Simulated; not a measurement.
# CH4BSi with multiplicity 2: molecular dynamics

The plan is to follow the molecule's vibrations and see whether its bonds hold. The start is relaxed first. Runs: 150 steps of 0.25 fs at constant energy, with velocities drawn for 700 K; 150 steps of 0.5 fs under a Nosé-Hoover thermostat at 300 K. SMILES of the start: B[C]=[SiH2].

Program: an electronic-structure code. Level of theory: UKS B3LYP/def2-SVP. These are calculated values, not measurements.

## (1) The starting structure

Bond lengths: B1–C2 1.435 Å, C2–Si3 1.747 Å, B1–H4 1.177 Å, B1–H5 1.178 Å, Si3–H6 1.466 Å, Si3–H7 1.466 Å. Angles: B1–C2–Si3 179.1°, C2–B1–H4 121.4°, C2–B1–H5 120.8°, H4–B1–H5 117.8°, C2–Si3–H6 126.2°, C2–Si3–H7 126.1°, H6–Si3–H7 107.7°.

Coordinates:

```xyz
7

B    -1.3253   -0.1461   -0.9589
C    -0.1758   -0.0147   -0.1100
Si    1.2392    0.1392    0.9034
H    -2.4144    0.0312   -0.5489
H    -1.2060   -0.4396   -2.0930
H     1.5112   -0.6133    2.1322
H     2.3710    1.0433    0.6753
```

## (2) Preparing the start

Input file input.yaml:

```yaml
crystal:
  periodic: [false, false, false]
  atoms:
    - { symbol: B, position_ang: [-1.32531, -0.14605, -0.95887] }
    - { symbol: C, position_ang: [-0.17581, -0.01475, -0.11001] }
    - { symbol: Si, position_ang: [1.23921, 0.13923, 0.90337] }
    - { symbol: H, position_ang: [-2.41437, 0.03119, -0.54893] }
    - { symbol: H, position_ang: [-1.20597, -0.43962, -2.09305] }
    - { symbol: H, position_ang: [1.5112, -0.61327, 2.13224] }
    - { symbol: H, position_ang: [2.37105, 1.04327, 0.67525] }
magnetization:
  spin_polarized: true
  initial_magnetization: 1
basis:
  gaussian: { orbitals: def2-SVP }
hamiltonian:
  xc: b3lyp
relax:
  f_tol: 0.02
  max_steps: 40
output:
  orbitals: {}
```

Started as:

```console
> dft run input.yaml --threads 1 --pin off --max-ram 2048MiB --backend cpu --events-out ev --progress --plain --runs-dir out
```

The log of the run, cut to the lines that bear on the results:

```text
Warning: RAYON_NUM_THREADS=1 ignored (pool sized by the plan → 1); use --threads N
[...]
Functional definition: B3LYP
[...]
719 factors; integrals over basis functions are off by at most 3.7e-4 eV
[...]
mean field -9649.22007998 eV, -354.6022974631 hartree, gradient 5.4e-5 eV, S^2 0.757960; 2 other end points of the search recorded, 0 dependent functions left out
[...]
reference -9649.22031898 eV, -354.6023062461 hartree; 15, 14 occupied and 51, 52 virtual orbitals, 719 factors
relax step   1: F+E_penalty+E_count = -9649.22007998 eV  Δ(F+E_penalty+E_count) = +0.000e0 eV  max|allowed force component| = 1.660e0 eV/Å  Δτ_max = 0.0000 Å  (47 SCF iters, accepted)
[...]
relax step   5: F+E_penalty+E_count = -9649.35862071 eV  Δ(F+E_penalty+E_count) = +2.604e-4 eV  max|allowed force component| = 3.071e-2 eV/Å  Δτ_max = 0.0221 Å  (30 SCF iters, rejected (line search))
[...]
relax step   6: F+E_penalty+E_count = -9649.35891503 eV  Δ(F+E_penalty+E_count) = -3.397e-5 eV  max|allowed force component| = 1.341e-2 eV/Å  Δτ_max = 0.0056 Å  (30 SCF iters, accepted)
719 factors; integrals over basis functions are off by at most 5.0e-4 eV
[...]
mean field -9649.35891503 eV, -354.6073995571 hartree, gradient 2.5e-5 eV, S^2 0.754367; 3 other end points of the search recorded, 0 dependent functions left out
[...]
reference -9649.35915580 eV, -354.6074084050 hartree; 15, 14 occupied and 51, 52 virtual orbitals, 719 factors
Total energy: -9649.35915580 eV, -354.6074084050 hartree
Atom 0 at    -1.306043    -0.146072    -0.949277 Å, force     0.006514     0.003505     0.004660 eV/Å
Atom 1 at    -0.124752    -0.009082    -0.091403 Å, force     0.000784    -0.008483    -0.002220 eV/Å
Atom 2 at     1.247927     0.137925     0.904365 Å, force    -0.002356     0.013412     0.004358 eV/Å
Atom 3 at    -2.423954    -0.138302    -0.477149 Å, force    -0.003275    -0.000465    -0.001193 eV/Å
Atom 4 at    -1.193145    -0.270033    -2.151163 Å, force    -0.002199     0.000082    -0.002931 eV/Å
Atom 5 at     1.374840    -0.543442     2.216867 Å, force     0.000943    -0.003933    -0.000226 eV/Å
Atom 6 at     2.425127     0.969006     0.547760 Å, force    -0.000411    -0.004118    -0.002448 eV/Å
Dipole moment:     0.436230     0.046477     0.316052 e Å
```

Wall time 11 s (1 thread of Intel Xeon 6975P-C (Granite Rapids), shared host); peak memory 0.18 GiB.

Relaxation path:

```tsv
step	energy from step 1 (eV)	largest force component (eV/Å)
1	0.0000	1.6604
2	-0.1249	0.8928
3	-0.1376	0.1228
4	-0.1388	0.0264
5x	-0.1385	0.0307
6	-0.1388	0.0134
```

Step 1 is the start. 1 step was tried and not accepted (marked x).

After: Bond lengths: B1–C2 1.466 Å, C2–Si3 1.702 Å, B1–H4 1.214 Å, B1–H5 1.214 Å, Si3–H6 1.484 Å, Si3–H7 1.484 Å. Angles: B1–C2–Si3 179.6°, C2–B1–H4 120.9°, C2–B1–H5 120.9°, H4–B1–H5 118.1°, C2–Si3–H6 123.1°, C2–Si3–H7 123.2°, H6–Si3–H7 113.7°.

## (3) Run 1

150 steps of 0.25 fs at constant energy, with velocities drawn for 700 K, from the relaxed start.

Input file input.yaml:

```yaml
crystal:
  periodic: [false, false, false]
  atoms:
    - { symbol: B, position_ang: [-1.306043, -0.146072, -0.949277] }
    - { symbol: C, position_ang: [-0.124752, -0.009082, -0.091403] }
    - { symbol: Si, position_ang: [1.247927, 0.137925, 0.904365] }
    - { symbol: H, position_ang: [-2.423954, -0.138302, -0.477149] }
    - { symbol: H, position_ang: [-1.193145, -0.270033, -2.151163] }
    - { symbol: H, position_ang: [1.37484, -0.543442, 2.216867] }
    - { symbol: H, position_ang: [2.425127, 0.969006, 0.54776] }
magnetization:
  spin_polarized: true
  initial_magnetization: 1
basis:
  gaussian: { orbitals: def2-SVP }
hamiltonian:
  xc: b3lyp
md:
  timestep: 0.25
  n_steps: 150
  ensemble: nve
  temperature: 700.0
  initial_velocities: maxwell_boltzmann
  seed: 203307
```

Started as:

```console
> dft run input.yaml --threads 1 --pin off --max-ram 2048MiB --backend cpu --events-out ev --progress --plain --runs-dir out
```

The log of the run, cut to the lines that bear on the results:

```text
Warning: RAYON_NUM_THREADS=1 ignored (pool sized by the plan → 1); use --threads N
[...]
Functional definition: B3LYP
[...]
720 factors; integrals over basis functions are off by at most 4.7e-4 eV
[...]
mean field -9649.35891429 eV, -354.6073995299 hartree, gradient 5.1e-5 eV, S^2 0.754367; 2 other end points of the search recorded, 0 dependent functions left out
[...]
reference -9649.35915484 eV, -354.6074083697 hartree; 15, 14 occupied and 51, 52 virtual orbitals, 720 factors
md step     0: t =     0.00 fs  T =   700.0 K  F+E_penalty+E_count = -9649.35891429 eV  E_kin = 0.452410 eV  conserved = -9648.90650430 eV  (40 SCF iters)
[...]
md step    19: t =     4.75 fs  T =   428.4 K  F+E_penalty+E_count = -9649.18314259 eV  E_kin = 0.276892 eV  conserved = -9648.90625032 eV  (32 SCF iters)
[...]
md step    38: t =     9.50 fs  T =   229.2 K  F+E_penalty+E_count = -9649.05425967 eV  E_kin = 0.148101 eV  conserved = -9648.90615852 eV  (32 SCF iters)
[...]
md step    57: t =    14.25 fs  T =   343.4 K  F+E_penalty+E_count = -9649.12833136 eV  E_kin = 0.221949 eV  conserved = -9648.90638252 eV  (34 SCF iters)
[...]
md step    74: t =    18.50 fs  T =   218.1 K  F+E_penalty+E_count = -9649.04705949 eV  E_kin = 0.140950 eV  conserved = -9648.90610955 eV  (32 SCF iters)
md step    75: t =    18.75 fs  T =   226.6 K  F+E_penalty+E_count = -9649.05260049 eV  E_kin = 0.146474 eV  conserved = -9648.90612671 eV  (32 SCF iters)
```

## (4) The log goes on: dynamics from the start

Output, continued, cut to the lines that bear on the results:

```text
md step    76: t =    19.00 fs  T =   239.2 K  F+E_penalty+E_count = -9649.06072256 eV  E_kin = 0.154569 eV  conserved = -9648.90615392 eV  (32 SCF iters)
[...]
md step    94: t =    23.50 fs  T =   374.2 K  F+E_penalty+E_count = -9649.14812319 eV  E_kin = 0.241876 eV  conserved = -9648.90624733 eV  (33 SCF iters)
[...]
md step   112: t =    28.00 fs  T =   465.2 K  F+E_penalty+E_count = -9649.20693586 eV  E_kin = 0.300627 eV  conserved = -9648.90630921 eV  (47 SCF iters)
[...]
md step   130: t =    32.50 fs  T =   270.6 K  F+E_penalty+E_count = -9649.08108470 eV  E_kin = 0.174916 eV  conserved = -9648.90616918 eV  (31 SCF iters)
[...]
md step   148: t =    37.00 fs  T =   312.9 K  F+E_penalty+E_count = -9649.10860373 eV  E_kin = 0.202222 eV  conserved = -9648.90638142 eV  (32 SCF iters)
[...]
md step   149: t =    37.25 fs  T =   309.7 K  F+E_penalty+E_count = -9649.10654446 eV  E_kin = 0.200175 eV  conserved = -9648.90636986 eV  (33 SCF iters)
[...]
md step   150: t =    37.50 fs  T =   304.3 K  F+E_penalty+E_count = -9649.10300056 eV  E_kin = 0.196646 eV  conserved = -9648.90635505 eV  (32 SCF iters)
Total energy: -9649.10324052 eV, -354.5980036920 hartree
Atom 0 at    -1.214741    -0.225835    -0.890561 Å, force    -1.786399    -0.397590    -0.861757 eV/Å
Atom 1 at    -0.140028     0.193745    -0.088797 Å, force     0.656552     0.477738    -0.034841 eV/Å
Atom 2 at     1.213431     0.104679     0.867705 Å, force     1.200598    -0.392635     1.773417 eV/Å
Atom 3 at    -2.274529    -0.296612    -0.250961 Å, force     0.082746    -0.148691    -0.693638 eV/Å
Atom 4 at    -1.034992    -0.493628    -2.076338 Å, force    -0.421878     0.027382     0.337684 eV/Å
Atom 5 at     1.199299    -0.697612     2.161146 Å, force     0.106735     0.325321    -0.489294 eV/Å
Atom 6 at     2.457109     0.869967     0.663168 Å, force     0.161646     0.108474    -0.031571 eV/Å
Dipole moment:     0.448436    -0.001523     0.289387 e Å
```

It took 3.6 min on 1 thread of Intel Xeon 6975P-C (Granite Rapids), shared host; peak memory 0.18 GiB.

## (5) Frames and traces

One step in 11; energies are changes from step 0:

```tsv
time (fs)	T (K)	potential energy change (meV/atom)	total energy change (meV/atom)
0.0	700	0.0	0.00
2.8	470	21.3	0.05
5.5	451	23.0	0.02
8.2	331	34.1	0.03
11.0	188	47.4	0.05
13.8	323	34.8	0.02
16.5	287	38.2	0.03
19.2	255	41.1	0.05
22.0	404	27.3	0.02
24.8	353	32.0	0.04
27.5	441	23.9	0.03
30.2	476	20.6	0.01
33.0	234	43.1	0.06
35.8	290	37.9	0.02
37.5	304	36.6	0.02
```

time (fs), T (K) and a bar:
```
      0.0        700 ##############################
      1.8        579 #######################
      3.2        433 ##############
      5.0        436 ##############
      6.5        450 ###############
      8.2        331 ########
      9.8        215 #
     11.5        199 
     13.0        280 #####
     14.8        352 #########
     16.2        303 ######
     18.0        214 #
     19.5        273 ####
     21.2        391 ############
     22.8        394 ############
     24.5        355 #########
     26.0        374 ##########
     27.8        454 ###############
     29.2        499 ##################
     31.0        423 #############
     32.5        271 ####
     34.2        219 #
     35.8        290 #####
     37.5        304 ######
```

## (6) Positions and forces

Extended XYZ, with forces in eV/Å:

```xyz
7
time_fs=4.8 T=428 dE=0.1758
B    -1.339   -0.171   -0.959    0.533    0.144    0.020
C    -0.160    0.034   -0.128    1.780    0.042    1.558
Si    1.270    0.134    0.927   -1.424    0.905   -2.662
H    -2.448   -0.128   -0.522   -0.430   -0.033    0.106
H    -1.124   -0.356   -2.126   -0.167   -0.082   -0.348
H     1.448   -0.587    2.127    0.033   -0.830    1.319
H     2.473    0.963    0.575   -0.326   -0.146    0.008
7
time_fs=9.5 T=229 dE=0.3047
B    -1.363   -0.193   -0.968    0.431    0.194    0.004
C    -0.167    0.077   -0.139    1.469   -0.188    1.433
Si    1.282    0.134    0.932   -1.882   -0.989   -0.321
H    -2.529   -0.126   -0.554    0.609   -0.118   -0.221
H    -1.094   -0.454   -2.151   -0.374    0.114    0.441
H     1.516   -0.748    2.231   -0.406    0.830   -1.208
H     2.467    0.935    0.600    0.152    0.157   -0.127
7
time_fs=14.0 T=335 dE=0.2363
B    -1.376   -0.210   -0.976    1.675    0.462    0.745
C    -0.150    0.115   -0.126    0.214   -0.532    0.580
Si    1.280    0.129    0.934   -1.419   -0.446   -0.782
H    -2.521   -0.145   -0.615   -0.073   -0.052    0.221
H    -1.130   -0.529   -2.115   -0.087    0.038   -0.171
H     1.508   -0.773    2.147   -0.321    0.481   -0.527
H     2.478    0.931    0.603    0.011    0.048   -0.067
7
time_fs=18.8 T=227 dE=0.3063
B    -1.358   -0.219   -0.970    1.597    0.477    0.868
C    -0.128    0.146   -0.103   -1.047   -0.735   -0.495
Si    1.268    0.121    0.927   -0.552    1.474   -2.430
H    -2.515   -0.175   -0.635   -0.004    0.027    0.405
H    -1.186   -0.599   -2.103    0.198    0.116   -0.157
H     1.444   -0.743    2.002    0.100   -1.187    1.740
H     2.488    0.933    0.593   -0.292   -0.173    0.070
7
time_fs=23.5 T=374 dE=0.2108
B    -1.311   -0.220   -0.948    0.192    0.086    0.245
C    -0.124    0.164   -0.088   -1.349   -0.602   -1.048
Si    1.251    0.121    0.907    0.081   -0.881    0.865
H    -2.497   -0.202   -0.577    0.695    0.027    0.145
H    -1.203   -0.638   -2.111    0.255    0.405    0.494
H     1.383   -0.865    2.103   -0.105    0.868   -0.727
H     2.452    0.909    0.595    0.231    0.097    0.024
7
time_fs=28.0 T=465 dE=0.1520
B    -1.260   -0.218   -0.922   -0.382   -0.007    0.004
C    -0.140    0.171   -0.090    0.059   -0.106   -0.319
Si    1.236    0.117    0.891    0.273   -0.895    1.190
H    -2.375   -0.222   -0.484   -0.374   -0.020    0.261
H    -1.169   -0.607   -2.051    0.235    0.074   -0.391
H     1.312   -0.855    2.111    0.019    0.892   -0.800
H     2.451    0.899    0.604    0.170    0.063    0.054
7
time_fs=32.8 T=250 dE=0.2911
B    -1.218   -0.217   -0.896   -2.201   -0.553   -1.143
C    -0.155    0.178   -0.096    1.933    0.592    0.907
Si    1.222    0.108    0.882    0.745    1.305   -1.226
H    -2.301   -0.248   -0.344   -0.224   -0.106   -0.219
H    -1.091   -0.552   -2.047   -0.107    0.019   -0.169
H     1.242   -0.705    2.012    0.151   -1.098    1.751
H     2.476    0.896    0.625   -0.295   -0.158    0.099
7
time_fs=37.5 T=304 dE=0.2559
B    -1.215   -0.226   -0.891   -1.786   -0.398   -0.862
C    -0.140    0.194   -0.089    0.657    0.478   -0.035
Si    1.213    0.105    0.868    1.201   -0.393    1.773
H    -2.275   -0.297   -0.251    0.083   -0.149   -0.694
H    -1.035   -0.494   -2.076   -0.422    0.027    0.338
H     1.199   -0.698    2.161    0.107    0.325   -0.489
H     2.457    0.870    0.663    0.162    0.108   -0.032
```

On run 1: The temperature starts at 700 K and averages 355 K in the second half, where it ranges from 211 to 499 K; a mean near half the start is what vibrations about a minimum give, since they share energy equally between motion and strain. The total energy strays from its start by at most 0.06 meV/atom, 0.2 % of the mean kinetic energy, which is good for a step of 0.25 fs. No bond forms or breaks.

[end of part 1 of 2]
